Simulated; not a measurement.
# Bulk modulus B0 of cubic ReO3 at several levels of theory

No measured value is used here.

```tsv
level (code)	value (GPa)	cell (Å³/atom)
LDA	274	12.91
PBE	242	13.45
PBE+SOC	240	13.45
r²SCAN	265	13.14
HSE06	281	12.95
```

The crystal itself was run without spin with LDA, PBE, r²SCAN, HSE06; a magnetic state was not tried in these runs. Density-functional levels without +SOC have no spin–orbit coupling. HSE06: the run has no spin polarisation, so it can have missed a magnetic state. Each level is taken at its own relaxed cell. Cutoffs and k meshes differ between the levels. The program's density-functional and Hartree–Fock values are scalar-relativistic unless marked +SOC, with PAW data made under PBE.

The program is a quantum-chemistry and plane-wave code.
